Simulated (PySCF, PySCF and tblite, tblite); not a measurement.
# 1,2-dimethoxyethane (C4H10O2): conformers and averaged spectra, part 3 of 4

PySCF and tblite. Atoms count from 0.

## Step 11: Shieldings, conformer 3: KT3/pcSseg-1 in chloroform

What the job is given:

```
{"job": {"xc": "KT3", "basis": "pcSseg-1", "solvent": "chloroform", "kind": "nmr", "pop": false}, "charge": 0, "multiplicity": 1}
C      1.926780     0.849070    -0.527269
O      1.057466     0.541989     0.532505
C      0.600325    -0.792700     0.551121
C     -0.553980    -1.092605    -0.422755
O     -1.821165    -0.752688     0.081258
C     -2.046300     0.635575     0.177760
H      2.804740     0.190700    -0.519813
H      1.437697     0.768927    -1.504719
H      2.244550     1.878420    -0.372268
H      0.246700    -0.969631     1.570529
H      1.434999    -1.476051     0.339185
H     -0.597164    -2.169913    -0.599281
H     -0.376452    -0.582751    -1.381682
H     -1.975558     1.111828    -0.808483
H     -1.333742     1.115726     0.853930
H     -3.056494     0.753046     0.564643
```

What it wrote:

```text
coarse grid: 12720 points
cycle   1  E = -313.1258668815  dE =  4.980e-01  |g| = 8.575e-01  |ddm| = 3.281e+00
cycle   2  E = -312.7530210973  dE =  3.728e-01  |g| = 1.605e+00  |ddm| = 2.682e+00
cycle   3  E = -313.2650404781  dE = -5.120e-01  |g| = 1.415e-01  |ddm| = 2.072e+00
cycle   4  E = -313.2685665149  dE = -3.526e-03  |g| = 6.042e-02  |ddm| = 1.337e-01
cycle   5  E = -313.2694523146  dE = -8.858e-04  |g| = 1.355e-02  |ddm| = 6.111e-02
cycle   6  E = -313.2694914828  dE = -3.917e-05  |g| = 2.726e-03  |ddm| = 1.164e-02
cycle   7  E = -313.2694925574  dE = -1.075e-06  |g| = 1.444e-03  |ddm| = 2.945e-03
final grid: 120968 points
cycle   8  E = -313.3405144848  dE = -1.852e-04  |g| = 2.243e-02  |ddm| = 4.796e-02
cycle   9  E = -313.3402869999  dE =  2.275e-04  |g| = 4.205e-02  |ddm| = 4.518e-02
cycle  10  E = -313.3405972526  dE = -3.103e-04  |g| = 1.549e-03  |ddm| = 3.115e-02
cycle  11  E = -313.3405977000  dE = -4.475e-07  |g| = 5.943e-04  |ddm| = 1.484e-03
cycle  12  E = -313.3405977899  dE = -8.990e-08  |g| = 7.938e-05  |ddm| = 6.357e-04
cycle  13  E = -313.3405977909  dE = -9.818e-10  |g| = 4.398e-05  |ddm| = 8.871e-05
cycle  14  E = -313.3405977913  dE = -3.812e-10  |g| = 8.812e-06  |ddm| = 4.014e-05
converged SCF energy = -313.3405977913

GIAO shielding tensors (ppm)
atom      isotropic    diamagn.    paramagn.     s11        s22        s33       span
  0 C      126.283     245.179    -118.897     90.080    107.508    181.260     91.180
  1 O      290.285     397.910    -107.625    241.105    295.467    334.283     93.178
  2 C      103.929     247.673    -143.744     77.148     91.437    143.200     66.052
  3 C      115.301     248.599    -133.298     92.097     94.320    159.485     67.387
  4 O      287.016     393.966    -106.951    239.175    289.921    331.950     92.774
  5 C      124.027     246.730    -122.703     92.972    100.284    178.825     85.853
  6 H       28.751      28.917      -0.166     24.887     26.736     34.631      9.743
  7 H       27.909      31.041      -3.132     23.619     26.758     33.350      9.731
  8 H       27.991      29.130      -1.139     24.395     25.688     33.890      9.496
  9 H       27.389      31.033      -3.644     23.696     26.892     31.579      7.883
 10 H       28.112      31.035      -2.923     23.571     28.589     32.178      8.607
 11 H       28.168      30.196      -2.028     23.168     27.952     33.383     10.214
 12 H       27.693      32.319      -4.626     22.929     29.074     31.075      8.146
 13 H       28.434      30.659      -2.225     25.229     26.594     33.478      8.248
 14 H       27.624      31.971      -4.348     23.319     27.629     31.924      8.605
 15 H       28.082      28.733      -0.650     24.356     25.937     33.954      9.599
```

Run time: 10 s. Hardware: 1 thread of Arm Neoverse V2, shared host; peak memory 0.86 GiB.

Key values: HOMO -5.43 eV, LUMO 0.71 eV; dipole 2.01 D.

## Step 12: Single-point energy, conformer 3: TPSS/def2-TZVP in chloroform

Changed since step 11:

```diff
@@ -1,2 +1,2 @@
-{"job": {"xc": "KT3", "basis": "pcSseg-1", "solvent": "chloroform", "kind": "nmr", "pop": false}, "charge": 0, "multiplicity": 1}
+{"job": {"xc": "TPSS", "basis": "def2-TZVP", "solvent": "chloroform", "kind": "sp"}, "charge": 0, "multiplicity": 1}
 C      1.926780     0.849070    -0.527269
```

What it wrote:

```text
coarse grid: 55800 points
cycle   1  E = -308.8899920665  dE =  4.399e-01  |g| = 8.598e-01  |ddm| = 2.721e+00
cycle   2  E = -308.5022579023  dE =  3.877e-01  |g| = 1.659e+00  |ddm| = 3.653e+00
cycle   3  E = -309.0201183875  dE = -5.179e-01  |g| = 1.599e-01  |ddm| = 3.082e+00
cycle   4  E = -309.0244431059  dE = -4.325e-03  |g| = 6.212e-02  |ddm| = 1.227e-01
cycle   5  E = -309.0253352720  dE = -8.922e-04  |g| = 1.646e-02  |ddm| = 6.581e-02
cycle   6  E = -309.0253951513  dE = -5.988e-05  |g| = 2.040e-03  |ddm| = 1.767e-02
cycle   7  E = -309.0253958023  dE = -6.510e-07  |g| = 1.131e-03  |ddm| = 2.282e-03
final grid: 120968 points
cycle   8  E = -309.0254712746  dE =  3.390e-07  |g| = 2.090e-03  |ddm| = 6.266e-03
cycle   9  E = -309.0254691498  dE =  2.125e-06  |g| = 4.052e-03  |ddm| = 4.952e-03
cycle  10  E = -309.0254720660  dE = -2.916e-06  |g| = 2.491e-04  |ddm| = 3.335e-03
cycle  11  E = -309.0254720797  dE = -1.366e-08  |g| = 1.158e-05  |ddm| = 1.659e-04
cycle  12  E = -309.0254720797  dE = -2.228e-11  |g| = 5.340e-06  |ddm| = 1.611e-05
converged SCF energy = -309.0254720797
```

It took 20 s on 1 thread of Arm Neoverse V2, shared host; peak memory 1.1 GiB.

In short: HOMO -5.40 eV, LUMO 0.97 eV; dipole 1.98 D.

## Step 13: Shieldings, conformer 4: KT3/pcSseg-1 in chloroform

What the job is given:

```
{"job": {"xc": "KT3", "basis": "pcSseg-1", "solvent": "chloroform", "kind": "nmr", "pop": false}, "charge": 0, "multiplicity": 1}
C      2.572620    -0.032760     0.682888
O      1.383892    -0.578625     1.201392
C      0.325126    -0.678078     0.280563
C     -0.325563     0.678346    -0.050411
O     -1.384427     0.577860    -0.971056
C     -2.573871     0.034389    -0.451747
H      2.881715    -0.554485    -0.230625
H      2.476455     1.036189     0.465744
H      3.329546    -0.172376     1.452589
H     -0.405254    -1.331601     0.764236
H      0.661530    -1.151170    -0.653975
H      0.404624     1.331808    -0.534590
H     -0.661997     1.151681     0.884012
H     -2.881673     0.557444     0.461355
H     -2.479601    -1.034517    -0.233725
H     -3.330721     0.174840    -1.221347
```

What it wrote:

```text
coarse grid: 12720 points
cycle   1  E = -313.1298588312  dE =  4.898e-01  |g| = 8.406e-01  |ddm| = 3.295e+00
cycle   2  E = -312.8385554198  dE =  2.913e-01  |g| = 1.477e+00  |ddm| = 2.399e+00
cycle   3  E = -313.2638458625  dE = -4.253e-01  |g| = 1.301e-01  |ddm| = 1.765e+00
cycle   4  E = -313.2668129367  dE = -2.967e-03  |g| = 5.624e-02  |ddm| = 1.246e-01
cycle   5  E = -313.2675970488  dE = -7.841e-04  |g| = 9.087e-03  |ddm| = 5.417e-02
cycle   6  E = -313.2676143867  dE = -1.734e-05  |g| = 1.508e-03  |ddm| = 7.310e-03
cycle   7  E = -313.2676147901  dE = -4.034e-07  |g| = 8.059e-04  |ddm| = 1.732e-03
final grid: 120968 points
cycle   8  E = -313.3392995589  dE = -2.008e-04  |g| = 2.178e-02  |ddm| = 4.986e-02
cycle   9  E = -313.3391063794  dE =  1.932e-04  |g| = 3.946e-02  |ddm| = 4.196e-02
cycle  10  E = -313.3393771057  dE = -2.707e-04  |g| = 1.637e-03  |ddm| = 2.859e-02
cycle  11  E = -313.3393776167  dE = -5.110e-07  |g| = 5.933e-04  |ddm| = 1.611e-03
cycle  12  E = -313.3393777071  dE = -9.041e-08  |g| = 6.856e-05  |ddm| = 6.207e-04
cycle  13  E = -313.3393777080  dE = -9.164e-10  |g| = 3.047e-05  |ddm| = 7.148e-05
converged SCF energy = -313.3393777080

GIAO shielding tensors (ppm)
atom      isotropic    diamagn.    paramagn.     s11        s22        s33       span
  0 C      125.158     244.724    -119.565     88.879    105.157    181.438     92.559
  1 O      308.070     394.988     -86.918    276.076    300.840    347.293     71.218
  2 C      113.440     249.422    -135.982     79.064     98.889    162.365     83.301
  3 C      113.415     249.100    -135.685     79.032     98.873    162.340     83.308
  4 O      308.149     395.769     -87.621    276.122    300.848    347.475     71.353
  5 C      125.145     244.650    -119.505     88.842    105.136    181.457     92.615
  6 H       28.577      29.329      -0.752     25.358     26.335     34.038      8.680
  7 H       27.973      30.273      -2.300     23.639     26.509     33.772     10.133
  8 H       27.933      27.767       0.166     24.296     25.590     33.912      9.616
  9 H       27.332      32.289      -4.957     22.370     27.751     31.875      9.505
 10 H       28.493      32.677      -4.185     25.009     29.187     31.282      6.274
 11 H       27.327      32.428      -5.101     22.362     27.746     31.873      9.511
 12 H       28.493      32.395      -3.902     25.012     29.186     31.281      6.269
 13 H       28.579      29.152      -0.573     25.359     26.337     34.040      8.681
 14 H       27.973      30.294      -2.322     23.641     26.504     33.774     10.133
 15 H       27.932      27.970      -0.038     24.294     25.588     33.914      9.620
```

Run time: 9.4 s. Hardware: 1 thread of Arm Neoverse V2, shared host; peak memory 0.86 GiB.

In short: HOMO -5.57 eV, LUMO 0.74 eV; dipole 0.00 D.

## Step 14: Single-point energy, conformer 4: TPSS/def2-TZVP in chloroform

Changed since step 13:

```diff
@@ -1,2 +1,2 @@
-{"job": {"xc": "KT3", "basis": "pcSseg-1", "solvent": "chloroform", "kind": "nmr", "pop": false}, "charge": 0, "multiplicity": 1}
+{"job": {"xc": "TPSS", "basis": "def2-TZVP", "solvent": "chloroform", "kind": "sp"}, "charge": 0, "multiplicity": 1}
 C      2.572620    -0.032760     0.682888
```

What it wrote:

```text
coarse grid: 55800 points
cycle   1  E = -308.8949368343  dE =  4.334e-01  |g| = 8.429e-01  |ddm| = 2.734e+00
cycle   2  E = -308.5766615702  dE =  3.183e-01  |g| = 1.547e+00  |ddm| = 2.944e+00
cycle   3  E = -309.0203972100  dE = -4.437e-01  |g| = 1.493e-01  |ddm| = 2.372e+00
cycle   4  E = -309.0240294200  dE = -3.632e-03  |g| = 6.021e-02  |ddm| = 1.139e-01
cycle   5  E = -309.0248929203  dE = -8.635e-04  |g| = 1.276e-02  |ddm| = 6.040e-02
cycle   6  E = -309.0249278175  dE = -3.490e-05  |g| = 1.456e-03  |ddm| = 1.222e-02
cycle   7  E = -309.0249281683  dE = -3.508e-07  |g| = 8.317e-04  |ddm| = 1.480e-03
final grid: 120968 points
cycle   8  E = -309.0250067142  dE =  3.728e-08  |g| = 1.268e-03  |ddm| = 4.255e-03
cycle   9  E = -309.0250062524  dE =  4.618e-07  |g| = 1.890e-03  |ddm| = 2.124e-03
cycle  10  E = -309.0250070942  dE = -8.418e-07  |g| = 3.602e-05  |ddm| = 1.275e-03
cycle  11  E = -309.0250070944  dE = -2.024e-10  |g| = 1.829e-05  |ddm| = 5.197e-05
converged SCF energy = -309.0250070944
```

Wall time 18 s (1 thread of Arm Neoverse V2, shared host); peak memory 1.1 GiB.

Key values: HOMO -5.53 eV, LUMO 1.04 eV; dipole 0.00 D.

## Step 15: Shieldings, conformer 5: KT3/pcSseg-1 in chloroform

What the job is given:

```
{"job": {"xc": "KT3", "basis": "pcSseg-1", "solvent": "chloroform", "kind": "nmr", "pop": false}, "charge": 0, "multiplicity": 1}
C      2.439719     0.541492    -0.359609
O      1.751234    -0.241584     0.584333
C      0.456121    -0.626462     0.194388
C     -0.555199     0.537058     0.202824
O     -1.893636     0.110000     0.265619
C     -2.376516    -0.481330    -0.915806
H      3.460700     0.630570     0.006668
H      2.448574     0.058053    -1.344378
H      2.006054     1.542192    -0.459097
H      0.136888    -1.365689     0.933842
H      0.487687    -1.100301    -0.798867
H     -0.407050     1.181378    -0.677499
H     -0.394292     1.126956     1.109021
H     -3.446587    -0.618318    -0.771443
H     -1.913482    -1.455163    -1.107719
H     -2.207813     0.170092    -1.782449
```

What it wrote:

```text
coarse grid: 12720 points
cycle   1  E = -313.1283747651  dE =  4.938e-01  |g| = 8.442e-01  |ddm| = 3.293e+00
cycle   2  E = -312.8185815596  dE =  3.098e-01  |g| = 1.506e+00  |ddm| = 2.496e+00
cycle   3  E = -313.2634209992  dE = -4.448e-01  |g| = 1.329e-01  |ddm| = 1.865e+00
cycle   4  E = -313.2664849138  dE = -3.064e-03  |g| = 5.873e-02  |ddm| = 1.275e-01
cycle   5  E = -313.2673418885  dE = -8.570e-04  |g| = 9.535e-03  |ddm| = 5.673e-02
cycle   6  E = -313.2673608922  dE = -1.900e-05  |g| = 1.562e-03  |ddm| = 7.623e-03
cycle   7  E = -313.2673613434  dE = -4.512e-07  |g| = 7.959e-04  |ddm| = 1.828e-03
final grid: 120968 points
cycle   8  E = -313.3384901699  dE = -1.878e-04  |g| = 2.190e-02  |ddm| = 4.722e-02
cycle   9  E = -313.3382925671  dE =  1.976e-04  |g| = 3.979e-02  |ddm| = 4.315e-02
cycle  10  E = -313.3385683453  dE = -2.758e-04  |g| = 1.740e-03  |ddm| = 2.941e-02
cycle  11  E = -313.3385689403  dE = -5.950e-07  |g| = 5.788e-04  |ddm| = 1.655e-03
cycle  12  E = -313.3385690278  dE = -8.747e-08  |g| = 7.033e-05  |ddm| = 6.476e-04
cycle  13  E = -313.3385690288  dE = -9.943e-10  |g| = 3.285e-05  |ddm| = 7.874e-05
cycle  14  E = -313.3385690290  dE = -2.591e-10  |g| = 4.830e-06  |ddm| = 2.893e-05
converged SCF energy = -313.3385690290

GIAO shielding tensors (ppm)
atom      isotropic    diamagn.    paramagn.     s11        s22        s33       span
  0 C      124.586     245.315    -120.729     90.004    103.020    180.733     90.729
  1 O      303.778     394.921     -91.142    277.133    295.336    338.866     61.733
  2 C      111.011     249.213    -138.202     84.483     92.145    156.405     71.921
  3 C      111.029     249.298    -138.270     84.525     92.158    156.404     71.879
  4 O      303.728     394.803     -91.075    277.083    295.283    338.818     61.735
  5 C      124.568     245.189    -120.620     89.994    103.009    180.702     90.708
  6 H       27.979      27.983      -0.004     24.346     25.642     33.949      9.603
  7 H       28.569      29.676      -1.106     25.418     26.491     33.798      8.380
  8 H       28.103      30.567      -2.464     23.830     26.593     33.886     10.056
  9 H       27.888      31.653      -3.765     23.695     28.315     31.655      7.959
 10 H       27.714      32.932      -5.218     23.013     29.172     30.958      7.945
 11 H       27.717      32.991      -5.273     23.021     29.174     30.957      7.936
 12 H       27.890      31.709      -3.819     23.703     28.314     31.653      7.950
 13 H       27.978      27.861       0.117     24.347     25.641     33.946      9.599
 14 H       28.098      30.431      -2.332     23.822     26.594     33.879     10.056
 15 H       28.566      29.616      -1.050     25.414     26.487     33.795      8.381
```

Run time: 9.9 s. Hardware: 1 thread of Arm Neoverse V2, shared host; peak memory 0.86 GiB.

This run: HOMO -5.52 eV, LUMO 0.70 eV; dipole 2.49 D.

## Step 16: Single-point energy, conformer 5: TPSS/def2-TZVP in chloroform

Changed since step 15:

```diff
@@ -1,2 +1,2 @@
-{"job": {"xc": "KT3", "basis": "pcSseg-1", "solvent": "chloroform", "kind": "nmr", "pop": false}, "charge": 0, "multiplicity": 1}
+{"job": {"xc": "TPSS", "basis": "def2-TZVP", "solvent": "chloroform", "kind": "sp"}, "charge": 0, "multiplicity": 1}
 C      2.439719     0.541492    -0.359609
```

What it wrote:

```text
coarse grid: 55800 points
cycle   1  E = -308.8929491928  dE =  4.357e-01  |g| = 8.469e-01  |ddm| = 2.737e+00
cycle   2  E = -308.5584691890  dE =  3.345e-01  |g| = 1.573e+00  |ddm| = 3.021e+00
cycle   3  E = -309.0195257508  dE = -4.611e-01  |g| = 1.520e-01  |ddm| = 2.449e+00
cycle   4  E = -309.0232732608  dE = -3.748e-03  |g| = 6.234e-02  |ddm| = 1.171e-01
cycle   5  E = -309.0242005320  dE = -9.273e-04  |g| = 1.301e-02  |ddm| = 6.228e-02
cycle   6  E = -309.0242366054  dE = -3.607e-05  |g| = 1.582e-03  |ddm| = 1.239e-02
cycle   7  E = -309.0242370924  dE = -4.869e-07  |g| = 7.589e-04  |ddm| = 1.611e-03
final grid: 120968 points
cycle   8  E = -309.0242818158  dE = -1.382e-07  |g| = 1.114e-03  |ddm| = 6.502e-03
cycle   9  E = -309.0242814638  dE =  3.520e-07  |g| = 1.659e-03  |ddm| = 1.865e-03
cycle  10  E = -309.0242821056  dE = -6.419e-07  |g| = 8.379e-05  |ddm| = 1.120e-03
cycle  11  E = -309.0242821068  dE = -1.162e-09  |g| = 3.024e-05  |ddm| = 8.760e-05
cycle  12  E = -309.0242821069  dE = -1.530e-10  |g| = 6.335e-06  |ddm| = 2.844e-05
converged SCF energy = -309.0242821069
```

It took 19 s on 1 thread of Arm Neoverse V2, shared host; peak memory 1.1 GiB.

This run: HOMO -5.48 eV, LUMO 0.96 eV; dipole 2.45 D.

## Step 17: Shieldings, conformer 6: KT3/pcSseg-1 in chloroform

What the job is given:

```
{"job": {"xc": "KT3", "basis": "pcSseg-1", "solvent": "chloroform", "kind": "nmr", "pop": false}, "charge": 0, "multiplicity": 1}
C      2.963418     0.313416     0.110069
O      1.660426     0.528425     0.588714
C      0.683743    -0.149317    -0.164901
C     -0.684487     0.150222     0.435876
O     -1.661130    -0.527413    -0.317929
C     -2.964452    -0.312076     0.159899
H      3.228786    -0.750654     0.141657
H      3.073024     0.671456    -0.921159
H      3.630335     0.873710     0.761921
H      0.860738    -1.235063    -0.146588
H      0.701959     0.180510    -1.214366
H     -0.861735     1.235862     0.418082
H     -0.703173    -0.179605     1.485283
H     -3.630480    -0.875582    -0.490277
H     -3.230906     0.751705     0.124295
H     -3.073666    -0.666652     1.192486
```

What it wrote:

```text
coarse grid: 12720 points
cycle   1  E = -313.1339928250  dE =  4.968e-01  |g| = 8.386e-01  |ddm| = 3.277e+00
cycle   2  E = -312.8212490225  dE =  3.127e-01  |g| = 1.504e+00  |ddm| = 2.478e+00
cycle   3  E = -313.2681985793  dE = -4.469e-01  |g| = 1.217e-01  |ddm| = 1.845e+00
cycle   4  E = -313.2707072686  dE = -2.509e-03  |g| = 5.408e-02  |ddm| = 1.110e-01
cycle   5  E = -313.2714402052  dE = -7.329e-04  |g| = 8.760e-03  |ddm| = 5.136e-02
cycle   6  E = -313.2714570345  dE = -1.683e-05  |g| = 1.015e-03  |ddm| = 6.731e-03
cycle   7  E = -313.2714572529  dE = -2.184e-07  |g| = 1.856e-04  |ddm| = 1.078e-03
final grid: 120968 points
cycle   8  E = -313.3431444381  dE = -1.845e-04  |g| = 2.214e-02  |ddm| = 4.737e-02
cycle   9  E = -313.3429420219  dE =  2.024e-04  |g| = 4.027e-02  |ddm| = 4.337e-02
cycle  10  E = -313.3432251032  dE = -2.831e-04  |g| = 1.239e-03  |ddm| = 2.961e-02
cycle  11  E = -313.3432253729  dE = -2.698e-07  |g| = 4.607e-04  |ddm| = 1.067e-03
cycle  12  E = -313.3432254297  dE = -5.680e-08  |g| = 6.281e-05  |ddm| = 5.417e-04
cycle  13  E = -313.3432254306  dE = -8.274e-10  |g| = 2.498e-05  |ddm| = 6.578e-05
converged SCF energy = -313.3432254306

GIAO shielding tensors (ppm)
atom      isotropic    diamagn.    paramagn.     s11        s22        s33       span
  0 C      123.266     242.397    -119.131     91.760     95.650    182.387     90.627
  1 O      303.823     397.837     -94.013    281.440    294.900    335.130     53.690
  2 C      109.480     248.555    -139.075     77.905     90.031    160.505     82.600
  3 C      109.487     248.232    -138.744     77.919     90.030    160.513     82.594
  4 O      303.791     398.617     -94.826    281.385    294.886    335.101     53.716
  5 C      123.238     242.233    -118.994     91.734     95.630    182.350     90.617
  6 H       28.219      28.355      -0.136     24.728     25.975     33.955      9.227
  7 H       28.212      28.512      -0.300     24.711     25.970     33.954      9.243
  8 H       27.790      27.578       0.212     24.137     25.324     33.909      9.772
  9 H       28.180      32.685      -4.505     25.390     27.891     31.258      5.868
 10 H       28.179      32.872      -4.693     25.387     27.889     31.261      5.874
 11 H       28.183      32.591      -4.409     25.393     27.893     31.262      5.870
 12 H       28.180      32.402      -4.222     25.391     27.889     31.262      5.871
 13 H       27.786      27.749       0.037     24.132     25.322     33.904      9.771
 14 H       28.213      28.338      -0.125     24.718     25.971     33.950      9.232
 15 H       28.211      28.175       0.036     24.714     25.968     33.949      9.235
```

Run time: 9.3 s. Hardware: 1 thread of Arm Neoverse V2, shared host; peak memory 0.82 GiB.

Key values: HOMO -5.92 eV, LUMO 0.80 eV; dipole 0.00 D.

## Step 18: Single-point energy, conformer 6: TPSS/def2-TZVP in chloroform

Changed since step 17:

```diff
@@ -1,2 +1,2 @@
-{"job": {"xc": "KT3", "basis": "pcSseg-1", "solvent": "chloroform", "kind": "nmr", "pop": false}, "charge": 0, "multiplicity": 1}
+{"job": {"xc": "TPSS", "basis": "def2-TZVP", "solvent": "chloroform", "kind": "sp"}, "charge": 0, "multiplicity": 1}
 C      2.963418     0.313416     0.110069
```

What it wrote:

```text
coarse grid: 55800 points
cycle   1  E = -308.8995735072  dE =  4.386e-01  |g| = 8.408e-01  |ddm| = 2.678e+00
cycle   2  E = -308.5651492667  dE =  3.344e-01  |g| = 1.567e+00  |ddm| = 2.891e+00
cycle   3  E = -309.0250313636  dE = -4.599e-01  |g| = 1.438e-01  |ddm| = 2.300e+00
cycle   4  E = -309.0283688151  dE = -3.337e-03  |g| = 5.835e-02  |ddm| = 1.045e-01
cycle   5  E = -309.0291861166  dE = -8.173e-04  |g| = 1.143e-02  |ddm| = 5.132e-02
cycle   6  E = -309.0292143508  dE = -2.823e-05  |g| = 1.141e-03  |ddm| = 8.596e-03
cycle   7  E = -309.0292146373  dE = -2.864e-07  |g| = 2.264e-04  |ddm| = 1.120e-03
final grid: 120968 points
cycle   8  E = -309.0293603849  dE = -1.119e-07  |g| = 3.179e-04  |ddm| = 3.791e-03
cycle   9  E = -309.0293603617  dE =  2.325e-08  |g| = 4.558e-04  |ddm| = 6.532e-04
cycle  10  E = -309.0293604072  dE = -4.549e-08  |g| = 7.166e-05  |ddm| = 4.180e-04
cycle  11  E = -309.0293604080  dE = -8.561e-10  |g| = 2.077e-05  |ddm| = 6.045e-05
converged SCF energy = -309.0293604080
```

Run time: 17 s. Hardware: 1 thread of Arm Neoverse V2, shared host; peak memory 1 GiB.

In short: HOMO -5.89 eV, LUMO 0.98 eV; dipole 0.00 D.

[end of part 3 of 4]
